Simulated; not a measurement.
in.yaml

```yaml
crystal:
  periodic: [false, false, false]
  atoms:
    - {symbol: Al, position_ang: [0.000000, 0.194411, 1.631818]}
    - {symbol: P, position_ang: [0.000000, 0.196128, -1.425444]}
    - {symbol: N, position_ang: [0.000000, -0.686115, 0.014898]}
    - {symbol: H, position_ang: [0.000000, -1.696652, -0.085591]}
basis:
  gaussian: {orbitals: cc-pVDZ}
total_charge: 1
magnetization: {spin_polarized: false, initial_magnetization: 3}
correlation: {method: bccd_t, electrons: valence}
```

```sh
$ dft run in.yaml --threads 1 --pin off --events-out ev --progress --plain --max-ram 2393MiB
```

(1) Roughly how long does this take on 1 thread of Arm Neoverse V1, shared host, and how much host memory?

```
554 factors; integrals over basis functions are off by at most 1.4e-3 eV
mean field evaluation 1: about -17337.0038 eV, gradient 5.2e1 eV
mean field evaluation 2: about -17337.0087 eV, gradient 5.2e1 eV
mean field evaluation 4: about -17344.0217 eV, gradient 6.9e0 eV
mean field evaluation 8: about -17344.3758 eV, gradient 1.5e-1 eV
mean field evaluation 16: about -17344.3144 eV, gradient 2.3e0 eV
mean field evaluation 32: about -17343.1571 eV, gradient 3.3e-4 eV
mean field evaluation 64: about -17342.8271 eV, gradient 5.6e0 eV
mean field evaluation 96: about -17343.1558 eV, gradient 4.3e-1 eV
mean field evaluation 128: about -17341.6571 eV, gradient 1.9e0 eV
mean field evaluation 160: about -17339.4479 eV, gradient 1.4e-1 eV
...
cycle   3  -8.18906892 eV  change    7.3e-4 eV  update   4.0e-3
cycle   4  -8.18587280 eV  change    3.2e-3 eV  update   2.4e-3
cycle   5  -8.18654408 eV  change   -6.7e-4 eV  update   1.7e-3
cycle   6  -8.18643839 eV  change    1.1e-4 eV  update   1.1e-3
cycle   7  -8.18622128 eV  change    2.2e-4 eV  update   4.4e-4
cycle   8  -8.18615467 eV  change    6.7e-5 eV  update   1.8e-4
cycle   9  -8.18617728 eV  change   -2.3e-5 eV  update   8.6e-5
cycle  10  -8.18617044 eV  change    6.8e-6 eV  update   3.8e-5
cycle  11  -8.18617201 eV  change   -1.6e-6 eV  update   2.1e-5
cycle  12  -8.18617591 eV  change   -3.9e-6 eV  update   1.1e-5
perturbative correction -0.33478302 eV, -0.0123030490 hartree
Total energy: -17352.89705588 eV, -637.7072045874 hartree
```

Results:

(1) 11 s wall and 0.27 GiB.
